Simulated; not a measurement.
Band gap of SiC (P6₃mc, No. 186, 12 atoms in the cell) at several levels of theory

No measured value is used here.

```json
[
 {"level (code)": "LDA", "value (eV)": "(withheld)", "cell (Å³/atom)": "10.36"},
 {"level (code)": "PBE", "value (eV)": "2.03 (indirect)", "cell (Å³/atom)": "10.36"},
 {"level (code)": "PBEsol", "value (eV)": "(withheld)", "cell (Å³/atom)": "10.36"},
 {"level (code)": "PBE-D3(BJ)", "value (eV)": "2.02 (indirect)", "cell (Å³/atom)": "10.28"},
 {"level (code)": "r²SCAN", "value (eV)": "(withheld)", "cell (Å³/atom)": "10.36"},
 {"level (code)": "r²SCAN+rVV10", "value (eV)": "2.35 (indirect)", "cell (Å³/atom)": "10.30"},
 {"level (code)": "HSE06", "value (eV)": "2.92 (indirect)", "cell (Å³/atom)": "10.28"},
 {"level (code)": "G0W0@PBE", "value (eV)": "3.08 (indirect)", "cell (Å³/atom)": "10.36"},
 {"level (code)": "G0W0@PBE+SOC", "value (eV)": "3.07", "cell (Å³/atom)": "10.36"}
]
```

Fill in the missing entries.


- LDA, value (eV): 1.98 (indirect)
- PBEsol, value (eV): 1.92 (indirect)
- r²SCAN, value (eV): 2.39 (indirect)

Computed values are for a static lattice.  PBE-D3(BJ), r²SCAN+rVV10, HSE06: the relaxation could not lower the start's symmetry, so the cell can be a saddle point above a distorted one. G0W0@PBE+SOC: spin–orbit coupling enters as the shift of the gap found with a semilocal functional. Values are at the measured cell; PBE-D3(BJ) at the level's own equilibrium cell; r²SCAN+rVV10 at the level's own relaxed cell; HSE06 at the level's own equilibrium cell. Cutoffs and k meshes differ between the levels. The program's density-functional and Hartree–Fock values are scalar-relativistic unless marked +SOC, with PAW data made under PBE.
